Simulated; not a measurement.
# CCSD(T)/jorge-TZP (density fitting with def2-universal-jkfit, accuracy low, nuclear model gaussian) run of CN− (cyanide)

What is the adiabatic singlet–triplet gap of CN− (cyanide) at CCSD(T)/jorge-TZP (density fitting with def2-universal-jkfit, accuracy low, nuclear model gaussian)? 

The calculation is run with an electronic-structure code.

11 further runs of the same task are left out: 2 for a known fault of the program, 1 that didn't finish, 8 set aside as unsound or not needed.

## 1. The molecule

CN− has 2 atoms, charge -1, and is taken as a singlet. SMILES: `[C-]#N`. The coordinates come from a PBE0-D4/def2-TZVPD relaxation. The run starts from this shape.

Bond lengths: C1–N2 1.170 Å.

## 2. A geometry optimisation at CCSD(T)/jorge-TZP (density fitting with def2-universal-jkfit, accuracy low, nuclear model gaussian)

input.yaml

```yaml
crystal:
  periodic: [false, false, false]
  atoms:
    - {symbol: C, position_ang: [0.499700, -0.161700, 0.257300]}
    - {symbol: N, position_ang: [-0.499700, 0.161700, -0.257300]}
basis:
  gaussian:
    orbitals: jorge-TZP.json
    fitting: {mean_field: def2-universal-jkfit}
    nuclear_model: gaussian
total_charge: -1
correlation: {method: ccsd_t, frozen_orbitals: {C: 1, "N": 1}, diis_vectors: 1}
accuracy: low
relax: {max_steps: 60}
```

The basis set jorge-TZP is read from a file made from the Basis Set Exchange's data (not shown).

The run is started by

```sh
$ dft run input.yaml --threads 1 --pin off --max-ram 2610MiB --events-out events.jsonl --progress --plain --runs-dir runs
```

Output:

```text
Warning: RAYON_NUM_THREADS=1 ignored (pool sized by the plan → 1); use --threads N
The last accepted step is kept in runs//last_step.txt (removed where the run ends without a failure and the disk answers)
Functional definition: HF
  name "HF"
  exchange = exact_x
  correlation = 0
152 factors; integrals over basis functions are off by at most 1.7e0 eV
mean field evaluation 1: about -2511.8286 eV, gradient 1.4e1 eV
mean field evaluation 2: about -2512.3889 eV, gradient 5.3e0 eV
mean field evaluation 4: about -2512.4533 eV, gradient 8.4e-1 eV
mean field evaluation 8: about -2511.8286 eV, gradient 1.4e1 eV
mean field -2512.45476645 eV, -92.3310096642 hartree, gradient 2.0e-6 eV, S^2 0.000000; 0 other end points of the search recorded, 0 dependent functions left out
2 core orbitals not correlated: weight in the atoms' cores, before any rotation towards them, 1.000 or more for the frozen orbitals, at most 0.000 for the correlated occupied ones
reference -2512.45476645 eV, -92.3310096642 hartree; 5, 5 occupied and 55, 55 virtual orbitals, 152 factors
second order -9.20643971 eV of doubles, -0.00000000 eV of singles
cycle   1  -8.93896536 eV  change    2.7e-1 eV  update   8.2e-2
cycle   2  -9.24709744 eV  change   -3.1e-1 eV  update   2.4e-2
cycle   3  -9.26418827 eV  change   -1.7e-2 eV  update   1.0e-2
cycle   4  -9.30109235 eV  change   -3.7e-2 eV  update   4.5e-3
cycle   5  -9.29819222 eV  change    2.9e-3 eV  update   2.1e-3
cycle   6  -9.30234280 eV  change   -4.2e-3 eV  update   8.1e-4
cycle   7  -9.30227650 eV  change    6.6e-5 eV  update   4.5e-4
cycle   8  -9.30308814 eV  change   -8.1e-4 eV  update   2.2e-4
cycle   9  -9.30312150 eV  change   -3.3e-5 eV  update   1.1e-4
cycle  10  -9.30325789 eV  change   -1.4e-4 eV  update   4.0e-5
cycle  11  -9.30326301 eV  change   -5.1e-6 eV  update   2.2e-5
cycle  12  -9.30329386 eV  change   -3.1e-5 eV  update   1.1e-5
cycle  13  -9.30330031 eV  change   -6.5e-6 eV  update   5.4e-6
cycle  14  -9.30330488 eV  change   -4.6e-6 eV  update   1.8e-6
perturbative correction -0.48863119 eV, -0.0179568651 hartree
the calculation of the forces begins
relax step   1: F+E_penalty+E_count = -2522.24670252 eV  Δ(F+E_penalty+E_count) = +0.000e0 eV  max|allowed force component| = 1.161e0 eV/Å  Δτ_max = 0.0000 Å  (52 SCF iters, accepted)
these checks for a lower state are left out or cut short: starts, cluster_reference, orbital_swaps, neighbouring_geometries, increment
152 factors; integrals over basis functions are off by at most 1.7e0 eV
mean field evaluation 16: about -2512.4193 eV, gradient 2.7e-3 eV
mean field -2512.41933687 eV, -92.3297076510 hartree, gradient 7.3e-7 eV, S^2 0.000000; 0 other end points of the search recorded, 0 dependent functions left out
2 core orbitals not correlated: weight in the atoms' cores, before any rotation towards them, 1.000 or more for the frozen orbitals, at most 0.000 for the correlated occupied ones
reference -2512.41933687 eV, -92.3297076510 hartree; 5, 5 occupied and 55, 55 virtual orbitals, 152 factors
second order -9.25596315 eV of doubles, -0.00000000 eV of singles
cycle   1  -8.96187493 eV  change    2.9e-1 eV  update   8.5e-2
cycle   2  -9.27969238 eV  change   -3.2e-1 eV  update   2.5e-2
cycle   3  -9.29778815 eV  change   -1.8e-2 eV  update   1.1e-2
cycle   4  -9.33582357 eV  change   -3.8e-2 eV  update   4.7e-3
cycle   5  -9.33292161 eV  change    2.9e-3 eV  update   2.2e-3
cycle   6  -9.33727296 eV  change   -4.4e-3 eV  update   8.7e-4
cycle   7  -9.33723228 eV  change    4.1e-5 eV  update   4.9e-4
cycle   8  -9.33810613 eV  change   -8.7e-4 eV  update   2.4e-4
cycle   9  -9.33814676 eV  change   -4.1e-5 eV  update   1.2e-4
cycle  10  -9.33829412 eV  change   -1.5e-4 eV  update   4.4e-5
cycle  11  -9.33830020 eV  change   -6.1e-6 eV  update   2.5e-5
cycle  12  -9.33833474 eV  change   -3.5e-5 eV  update   1.2e-5
cycle  13  -9.33834212 eV  change   -7.4e-6 eV  update   6.1e-6
cycle  14  -9.33834707 eV  change   -4.9e-6 eV  update   2.0e-6
perturbative correction -0.49761510 eV, -0.0182870175 hartree
the calculation of the forces begins
relax step   2: F+E_penalty+E_count = -2522.25529904 eV  Δ(F+E_penalty+E_count) = -8.597e-3 eV  max|allowed force component| = 6.174e-2 eV/Å  Δτ_max = 0.0061 Å  (33 SCF iters, accepted)
these checks for a lower state are left out or cut short: starts, cluster_reference, orbital_swaps, neighbouring_geometries, increment
152 factors; integrals over basis functions are off by at most 1.7e0 eV
mean field -2512.41683353 eV, -92.3296156551 hartree, gradient 8.9e-6 eV, S^2 0.000000; 0 other end points of the search recorded, 0 dependent functions left out
2 core orbitals not correlated: weight in the atoms' cores, before any rotation towards them, 1.000 or more for the frozen orbitals, at most 0.000 for the correlated occupied ones
reference -2512.41683353 eV, -92.3296156551 hartree; 5, 5 occupied and 55, 55 virtual orbitals, 152 factors
second order -9.25881818 eV of doubles, -0.00000000 eV of singles
cycle   1  -8.96317905 eV  change    3.0e-1 eV  update   8.5e-2
cycle   2  -9.28156167 eV  change   -3.2e-1 eV  update   2.5e-2
cycle   3  -9.29971778 eV  change   -1.8e-2 eV  update   1.1e-2
cycle   4  -9.33781553 eV  change   -3.8e-2 eV  update   4.7e-3
cycle   5  -9.33491451 eV  change    2.9e-3 eV  update   2.2e-3
cycle   6  -9.33927676 eV  change   -4.4e-3 eV  update   8.7e-4
cycle   7  -9.33923804 eV  change    3.9e-5 eV  update   4.9e-4
cycle   8  -9.34011491 eV  change   -8.8e-4 eV  update   2.4e-4
cycle   9  -9.34015684 eV  change   -4.2e-5 eV  update   1.2e-4
cycle  10  -9.34030491 eV  change   -1.5e-4 eV  update   4.4e-5
cycle  11  -9.34031084 eV  change   -5.9e-6 eV  update   2.5e-5
cycle  12  -9.34034537 eV  change   -3.5e-5 eV  update   1.2e-5
cycle  13  -9.34035241 eV  change   -7.0e-6 eV  update   6.1e-6
cycle  14  -9.34035783 eV  change   -5.4e-6 eV  update   2.0e-6
perturbative correction -0.49813322 eV, -0.0183060580 hartree
the calculation of the forces begins
relax step   3: F+E_penalty+E_count = -2522.25532458 eV  Δ(F+E_penalty+E_count) = -2.554e-5 eV  max|allowed force component| = 1.747e-3 eV/Å  Δτ_max = 0.0003 Å  (25 SCF iters, accepted)
152 factors; integrals over basis functions are off by at most 1.7e0 eV
mean field evaluation 32: about -2511.7725 eV, gradient 1.4e1 eV
mean field -2512.41683353 eV, -92.3296156551 hartree, gradient 8.9e-6 eV, S^2 0.000000; 1 other end points of the search recorded, 0 dependent functions left out
2 core orbitals not correlated: weight in the atoms' cores, before any rotation towards them, 1.000 or more for the frozen orbitals, at most 0.000 for the correlated occupied ones
reference -2512.41683353 eV, -92.3296156551 hartree; 5, 5 occupied and 55, 55 virtual orbitals, 152 factors
second order -9.25881818 eV of doubles, -0.00000000 eV of singles
cycle   1  -8.96317905 eV  change    3.0e-1 eV  update   8.5e-2
cycle   2  -9.28156167 eV  change   -3.2e-1 eV  update   2.5e-2
cycle   3  -9.29971778 eV  change   -1.8e-2 eV  update   1.1e-2
cycle   4  -9.33781553 eV  change   -3.8e-2 eV  update   4.7e-3
cycle   5  -9.33491451 eV  change    2.9e-3 eV  update   2.2e-3
cycle   6  -9.33927676 eV  change   -4.4e-3 eV  update   8.7e-4
cycle   7  -9.33923804 eV  change    3.9e-5 eV  update   4.9e-4
cycle   8  -9.34011491 eV  change   -8.8e-4 eV  update   2.4e-4
cycle   9  -9.34015684 eV  change   -4.2e-5 eV  update   1.2e-4
cycle  10  -9.34030491 eV  change   -1.5e-4 eV  update   4.4e-5
cycle  11  -9.34031084 eV  change   -5.9e-6 eV  update   2.5e-5
cycle  12  -9.34034537 eV  change   -3.5e-5 eV  update   1.2e-5
cycle  13  -9.34035241 eV  change   -7.0e-6 eV  update   6.1e-6
cycle  14  -9.34035783 eV  change   -5.4e-6 eV  update   2.0e-6
perturbative correction -0.49813322 eV, -0.0183060580 hartree
the calculation of the forces begins
Total energy: -2522.25532458 eV, -92.6911735322 hartree
Atom 0 at     0.505190    -0.163477     0.260127 Å, force     0.001747    -0.000565     0.000899 eV/Å
Atom 1 at    -0.505190     0.163477    -0.260127 Å, force    -0.001747     0.000565    -0.000899 eV/Å
Dipole moment:    -0.089062     0.028820    -0.045859 e Å
```

Run time: 8.7 s. Hardware: 1 thread of Intel Xeon Platinum 8488C (Sapphire Rapids), shared host.

Steps, from the record of the run:

```tsv
step	energy from the first frame kept (eV)	largest force (eV/Å)
1	0.0000	1.3592
2	-0.0086	0.0723
3	-0.0086	0.0020
```

After the run. Bond lengths: C1–N2 1.183 Å.

(Part 1 of 2 ends here.)
